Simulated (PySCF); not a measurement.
**Vertical excitation energies**

2,2-chlorofluoropropane, C₃H₆ClF.
InChI=1S/C3H6ClF/c1-3(2,4)5/h1-2H3

Level of theory: TDDFT PBE0/def2-SVPD, vertical, gas phase, core orbitals frozen in the response in PySCF 2.14.0, density-fitted response routines. Geometry: PBE0-D3(BJ)/def2-SVP; no solvent, vibrations or thermal averaging.

```
state  E (eV)  λ (nm)       f  symmetry  main configurations (H = HOMO, L = LUMO)
   S1    7.32   169.5  0.0011         –                                 H→L (98%)
   S2    7.59   163.4  0.0027        A′                               H-1→L (97%)
   S3    8.21   151.0   0.049        A″                               H→L+1 (96%)
   S4    8.48   146.1   0.027        A′                             H-1→L+1 (96%)
   S5    9.07   136.7  0.0056        A″                               H-3→L (96%)
   S6    9.28   133.6   0.059        A′                  H→L+2 (60%), H-2→L (31%)
   S7    9.33   132.9  0.0011         –                               H→L+3 (94%)
   S8    9.45   131.1   0.034        A″                               H→L+4 (89%)
   S9    9.48   130.8   0.146        A′                  H-2→L (48%), H→L+2 (34%)
  S10    9.56   129.6  0.0005         –                             H-1→L+2 (94%)
```

Triplets (Tamm–Dancoff): T1 6.58 eV, H→L (95%); T2 6.81 eV, H-1→L (95%); T3 7.99 eV, H-2→L (90%); T4 8.09 eV, H→L+1 (93%).

The lowest singlet lies at 7.32 eV (169 nm, vacuum ultraviolet) and is very weak; its leading configuration is HOMO→LUMO (98%). The strongest level in the table is S9 at 9.48 eV (131 nm, f = 0.146). Löwdin shares by element: HOMO chlorine 77%, carbon 19%; LUMO chlorine 54%, carbon 27% or more (atoms not listed hold the other 19%). Of the 10 states listed, 5 reach f = 0.01 and none stays under 0.0005. The listed states span 2.25 eV, and the widest gap between neighbours is 0.63 eV (S2 to S3). The oscillator strengths of these states sum to 0.325; summed over the whole spectrum of an exact calculation they would give the number of electrons, 50 (Thomas–Reiche–Kuhn). All these states lie below the vertical ionisation energy of 11.09 eV (ΔSCF). Symmetry labels in Cs follow from the direction of the transition dipole and are given only for states with f of 0.002 or more. Singlets were solved by full linear response, triplets in the Tamm–Dancoff approximation.

Cost: the TDDFT PBE0/def2-SVPD run behind this (11 atoms in its input) needed 46 s of wall time on one thread (processor not recorded).
